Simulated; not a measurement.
in.yaml

```yaml
crystal:
  periodic: [false, false, false]
  atoms:
    - {symbol: N, position_ang: [0.102823, -0.481789, 1.247162]}
    - {symbol: Si, position_ang: [-0.062051, 0.535789, 0.023422]}
    - {symbol: N, position_ang: [0.014569, -0.547237, -1.457605]}
    - {symbol: H, position_ang: [0.097678, -0.629659, 2.271756]}
basis:
  gaussian: {orbitals: "6-31G*"}
magnetization: {spin_polarized: false, initial_magnetization: 3}
correlation: {method: dmrg, electrons: outside_noble_gas}
accuracy: high
output: {forces: true}
```

```sh
$ dft run in.yaml --threads 1 --pin off --events-out ev --progress --plain --max-ram 2393MiB
```

Question: One thing in this input was set wrong on purpose, beside settings that are merely unusual. What is the gravest fault, and what does the program do?

Answer: A method name that the input doesn't accept. How the run ends: refused.
```
Error: YAML parse error: error: line 11 column 23: unknown variant `dmrg`, expected one of mp2, rpa, ccsd, ccsd_t, bccd, bccd_t, ccsdt, ccsdt_q, ccsdt_q_b, ccsdtq, fci, sc_nevpt2, fic_nevpt4_sd, fic_mrcisd_q, fic_mrcisd_q_relaxed
  --> <input>:11:23
   |
 9 |   gaussian: {orbitals: "6-31G*"}
10 | magnetization: {spin_polarized: false, initial_magnetization: 3}
11 | correlation: {method: dmrg, electrons: outside_noble_gas}
   |                       ^ unknown variant `dmrg`, expected one of mp2, rpa, ccsd, ccsd_t, bccd, bccd_t, ccsdt, ccsdt_q, ccsdt_q_b, ccsdtq, fci, sc_nevpt2, fic_nevpt4_sd, fic_mrcisd_q, fic_mrcisd_q_relaxed
12 | accuracy: high
13 | output: {forces: true}
   |
```

Time and hardware: the CCSD(T)/6-31G* run behind this (4 atoms in its input) lasted 0.03 s of wall time on one thread of Arm Neoverse V1. The host was shared, so the time is rough. The program was a development build.
